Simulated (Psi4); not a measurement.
**MP2/def2-TZVP (density fitting, density fitting for correlation, sweep point 3) run of BNH3Cl (SMILES NBCl)**

Aim: the vertical singlet–triplet gap of BNH3Cl at MP2/def2-TZVP (density fitting, density fitting for correlation, sweep point 3), from 2 runs. Input form: a Python script.

The calculation is run with Psi4 1.11.

## Step 1: Starting point

BNH3Cl has 6 atoms, charge 0, and is taken as a singlet. SMILES: `NBCl`. The coordinates come from a PBE0-D4/def2-TZVP relaxation.

Bond lengths: N1–B2 1.383 Å, B2–Cl3 1.768 Å, N1–H4 1.005 Å, N1–H5 1.006 Å, B2–H6 1.191 Å. Angles: N1–B2–Cl3 119.7°, N1–B2–H6 121.5°, Cl3–B2–H6 118.8°, B2–N1–H4 122.2°, B2–N1–H5 123.2°, H4–N1–H5 114.7°.

## Step 2: A single-point energy at MP2/def2-TZVP (density fitting, density fitting for correlation, sweep point 3)

The input, calc.py:

```python
import psi4

psi4.set_memory('1600 MB')
psi4.set_num_threads(1)
psi4.core.set_output_file('output.dat', False)

molecule = psi4.geometry("""
N     -0.74757565    -0.01473986    -1.24343979
B      0.69844278    -0.30027748     0.91406053
Cl     1.00136587     2.24745128     3.05379742
H     -0.96716183    -1.41597179    -2.50691068
H     -1.66031337     1.59587371    -1.67845474
H      1.75517762    -2.23346731     1.37401987
units bohr
symmetry c1
""")

psi4.set_options({
    'basis': 'def2-TZVP',
    'puream': True,
    'scf_type': 'df',
    'num_frozen_docc': 7,
})

result, w = psi4.energy("mp2", molecule=molecule, return_wfn=True)
print(f'total energy {result:.8f} hartree = {result * 27.211386:.5f} eV')
for k, v in sorted(psi4.core.scalar_variables().items()):
    print(f'{k:45s} {v:18.10f}')
```

On the command line:

```bash
$ python calc.py
```

output.dat:

```text
[...]
  Running in c1 symmetry.
[...]
  Nuclear repulsion =   85.398153575896458
[...]
  Multiplicity = 1
[...]
  Nalpha       = 16
  Nbeta        = 16
[...]
    Number of basis functions: 117
[...]
   @DF-RHF iter   1:  -540.42335243612774   -5.83528e-01   3.94224e-03 DIIS/ADIIS
[...]
   @DF-RHF iter  11:  -540.51528459512042   -1.55751e-11   8.46419e-09 DIIS
[...]
    Orbital Energies [Eh]
    ---------------------
    Doubly Occupied:
       1A   -104.812946     2A    -15.568182     3A    -10.543182
       4A     -8.009958     5A     -8.008991     6A     -8.008849
       7A     -7.644642     8A     -1.184374     9A     -1.087421
      10A     -0.727206    11A     -0.701933    12A     -0.592601
      13A     -0.514223    14A     -0.494205    15A     -0.440442
      16A     -0.430164
[...]
  @DF-RHF Final Energy:  -540.51528459512042
   => Energetics <=
    Nuclear Repulsion Energy =             85.3981535758964583
    One-Electron Energy =                -914.2882363462570083
    Two-Electron Energy =                 288.3747981752401870
    Total Energy =                       -540.5152845951204199
[...]
 Multipole Moments:
 ------------------------------------------------------------------------------------
     Multipole            Electronic (a.u.)      Nuclear  (a.u.)        Total (a.u.)
 ------------------------------------------------------------------------------------
 L = 1.  Multiply by 2.5417464519 to convert [e a0] to [Debye]
 Dipole X            :          1.0965342           -1.5168329           -0.4202988
 Dipole Y            :          2.1946111           -2.5325794           -0.3379683
 Dipole Z            :          3.1969627           -4.0964306           -0.8994678
 Magnitude           :                                                    1.0487688
[...]
```

Standard output:

```text
total energy -541.00918620 hartree = -14721.60980 eV
CURRENT CORRELATION ENERGY                         -0.4939016044
CURRENT ENERGY                                   -541.0091861995
CURRENT REFERENCE ENERGY                         -540.5152845951
CUSTOM SCS-MP2 CORRELATION ENERGY                  -0.4895238460
CUSTOM SCS-MP2 TOTAL ENERGY                      -541.0048084411
DD SOLVATION ENERGY                                 0.0000000000
HF KINETIC ENERGY                                 540.4779108107
HF POTENTIAL ENERGY                             -1080.9931954058
HF TOTAL ENERGY                                  -540.5152845951
HF VIRIAL RATIO                                     2.0000691495
MP2 CORRELATION ENERGY                             -0.4939016044
MP2 DOUBLES ENERGY                                 -0.4939016044
MP2 OPPOSITE-SPIN CORRELATION ENERGY               -0.3748730514
MP2 SAME-SPIN CORRELATION ENERGY                   -0.1190285530
MP2 SINGLES ENERGY                                 -0.0000000000
MP2 TOTAL ENERGY                                 -541.0091861995
NUCLEAR REPULSION ENERGY                           85.3981535759
ONE-ELECTRON ENERGY                              -914.2882363463
PCM POLARIZATION ENERGY                             0.0000000000
PE ENERGY                                           0.0000000000
SCF ITERATION ENERGY                             -540.5152845951
SCF ITERATIONS                                     11.0000000000
SCF TOTAL ENERGY                                 -540.5152845951
SCS-MP2 CORRELATION ENERGY                         -0.4895238460
SCS-MP2 TOTAL ENERGY                             -541.0048084411
TWO-ELECTRON ENERGY                               288.3747981752
```

It took 2.3 s on 1 thread of Intel Xeon Platinum 8559C (Emerald Rapids), shared host; peak memory 0.23 GiB.

## Step 3: The triplet at the same level

The input, bclh3n.py:

```python
import psi4

psi4.set_memory('1600 MB')
psi4.set_num_threads(1)
psi4.set_output_file('run.log', False)

molecule = psi4.geometry("""
0 3
N     -0.74757565    -0.01473986    -1.24343979
B      0.69844278    -0.30027748     0.91406053
Cl     1.00136587     2.24745128     3.05379742
H     -0.96716183    -1.41597179    -2.50691068
H     -1.66031337     1.59587371    -1.67845474
H      1.75517762    -2.23346731     1.37401987
units bohr
symmetry c1
""")

psi4.set_options({
    'basis': 'def2-TZVP',
    'reference': 'uhf',
    'puream': True,
    'scf_type': 'df',
    'num_frozen_docc': 7,
    'maxiter': 150,
})

E, wfn = psi4.energy("mp2", molecule=molecule, return_wfn=True)
print(f'mp2 energy: {E:.10f} Eh')
```

On the command line:

```bash
$ python bclh3n.py
```

run.log:

```text
[...]
  Running in c1 symmetry.
[...]
  Nuclear repulsion =   85.398153575896458
[...]
  Multiplicity = 3
[...]
  Nalpha       = 17
  Nbeta        = 15
[...]
    Number of basis functions: 117
[...]
   @DF-UHF iter   1:  -540.09558386413528   -2.55760e-01   4.65608e-03 ADIIS/DIIS
[...]
   @DF-UHF iter  20:  -540.24742299857576   -1.58025e-11   8.98037e-09 DIIS
[...]
   @S^2 Observed:                2.019941796E+00
[...]
    Orbital Energies [Eh]
    ---------------------
    Alpha Occupied:
       1A   -104.967693     2A    -15.509996     3A    -10.692339
       4A     -8.177761     5A     -8.154670     6A     -8.153808
       7A     -7.564866     8A     -1.240964     9A     -1.133076
      10A     -0.735712    11A     -0.678110    12A     -0.646058
      13A     -0.595931    14A     -0.588774    15A     -0.496289
      16A     -0.448642    17A     -0.151108
    Alpha Virtual:
      18A      0.131440    19A      0.159555    20A      0.167563
      21A      0.202848    22A      0.230452    23A      0.230629
      24A      0.275018    25A      0.317323    26A      0.370447
[...]
  @DF-UHF Final Energy:  -540.24742299857576
   => Energetics <=
    Nuclear Repulsion Energy =             85.3981535758964583
    One-Electron Energy =                -912.6742955275203713
    Two-Electron Energy =                 287.0287189530481555
    Total Energy =                       -540.2474229985757574
  UHF NO Occupations:
  HONO-2 :   15  A 1.9953436
  HONO-1 :   16  A 1.0000000
[...]
 Multipole Moments:
 ------------------------------------------------------------------------------------
     Multipole            Electronic (a.u.)      Nuclear  (a.u.)        Total (a.u.)
 ------------------------------------------------------------------------------------
 L = 1.  Multiply by 2.5417464519 to convert [e a0] to [Debye]
 Dipole X            :          1.3095266           -1.5168329           -0.2073063
 Dipole Y            :          3.5622628           -2.5325794            1.0296834
 Dipole Z            :          4.4267264           -4.0964306            0.3302958
 Magnitude           :                                                    1.1010537
[...]
```

The script printed:

```text
mp2 energy: -540.7247290260 Eh
```

Wall time 2.5 s (1 thread of Intel Xeon Platinum 8559C (Emerald Rapids), shared host); peak memory 0.23 GiB.

## Step 4: Summary of results

Level: MP2/def2-TZVP (density fitting, density fitting for correlation, sweep point 3), 7 core orbitals frozen.

| quantity | value |
| --- | --- |
| singlet: total energy | -541.00919 Eh |
| singlet: HOMO energy (Hartree–Fock orbitals) | -11.71 eV |
| singlet: LUMO energy (Hartree–Fock orbitals) | 3.29 eV |
| singlet: HOMO–LUMO gap (Hartree–Fock orbitals) | 15.00 eV |
| singlet: correlation energy (7 core orbitals frozen) | -493.9 mEh |
| triplet: total energy | -540.72473 Eh |
| triplet: HOMO energy (Hartree–Fock orbitals) (highest over α and β) | -4.11 eV |
| triplet: LUMO energy (Hartree–Fock orbitals) (lowest over α and β) | -2.73 eV |
| triplet: correlation energy (7 core orbitals frozen) | -477.3 mEh |
| triplet: ⟨S²⟩ of the reference determinant | 2.020 |
| vertical energy of the triplet above the singlet | 7.740 eV |

At this shape the triplet lies 7.74 eV (178 kcal/mol) above the singlet.
